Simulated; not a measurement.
A nudged elastic band was laid between two geometries of CH4BCl + H2 (9 atoms, charge 0, multiplicity 1).

All numbers below come from an electronic-structure code, RKS PBE0-D4/def2-SVP.

```
movable images  : 7
climbing image  : yes
spring          : 5.0 eV/Å²
optimiser       : quadratic models (default)
start path      : through a guess of the saddle point
force threshold : 0.05 eV/Å
iteration limit : 60
end points      : relaxed
```

First end point:

```xyz
9
Properties=species:S:1:pos:R:3
B -0.208 0.539 0.200
Cl -0.271 0.526 1.956
H 0.861 0.824 -0.283
C -1.456 0.215 -0.665
H -2.351 -0.075 -0.099
H -1.692 1.099 -1.285
H -1.205 -0.581 -1.388
H 0.528 -2.819 0.316
H 0.438 -2.399 0.944
```

Last end point:

```xyz
9
Properties=species:S:1:pos:R:3
B 0.002 -0.410 -0.413
Cl -0.070 -0.208 2.233
H 0.951 0.339 -0.493
C -1.434 0.075 -0.791
H -2.253 -0.549 -0.404
H -1.635 1.134 -0.571
H -1.465 -0.020 -1.897
H 0.237 -1.597 -0.297
H 0.310 -1.434 2.329
```

(1) What changes between the two ends?

(2) What energy profile does the band end with?

(3) What is the geometry of the highest image?

(4) What are the harmonic wavenumbers there?

The band took 13 iterations and about 4 core-minutes.

Answers

(1) Bonds broken: B1–Cl2, H8–H9. Bonds formed: B1–H8, Cl2–H9. CH4BCl + H2 becomes CH5B + ClH.

(2) It converged. The highest image is number 5 of 0 to 8, 23.9 kcal/mol above the first end and 5.0 kcal/mol above the last; the last end lies 18.9 kcal/mol above the first. A vibrational analysis at the climbing image gives one clearly imaginary mode, 580i cm⁻¹: a first-order saddle point. The orbitals stay closed-shell, which can raise the energy where a bond breaks towards radicals; this wasn't checked here.

```
image  path coordinate (Å)  energy (kcal/mol)  B1–Cl2 (Å)  H8–H9 (Å)  B1–H8 (Å)
    0                 0.00                0.0        1.76       0.76       3.44
    1                 0.57                0.1        1.76       0.76       3.02
    2                 1.15                1.0        1.76       0.76       2.54
    3                 1.72                4.2        1.79       0.77       2.03
    4                 2.29               11.6        1.88       0.82       1.52
    5                 2.87               23.9        2.20       1.16       1.28
    6                 3.37               20.4        2.62       1.60       1.23
    7                 3.88               19.4        2.76       2.10       1.22
    8                 4.38               18.9        2.65       2.63       1.22
```

(3) 
```xyz
9
Properties=species:S:1:pos:R:3:forces:R:3
B 0.007 -0.304 -0.053 -0.01 0.00 0.00
Cl -0.182 -0.151 2.130 0.00 0.00 -0.01
H 1.022 0.308 -0.264 0.00 0.00 0.00
C -1.392 -0.002 -0.693 0.01 0.00 0.00
H -2.210 -0.616 -0.288 0.00 0.00 0.00
H -1.660 1.059 -0.580 0.00 0.00 0.00
H -1.328 -0.204 -1.777 0.00 0.00 0.00
H 0.274 -1.552 0.064 0.00 0.00 0.00
H 0.112 -1.208 1.156 0.00 0.00 0.01
```

(4) 580i, 198, 224, 525, 613, 765, 819, 958, 1010, 1032, 1159, 1325, 1355, 1428, 1442, 1625, 2250, 2663, 3051, 3140, 3168 cm⁻¹.

Time of the run: 3.9 min on 1 thread of Arm Neoverse V1, on a shared host, peak memory 0.14 GiB.
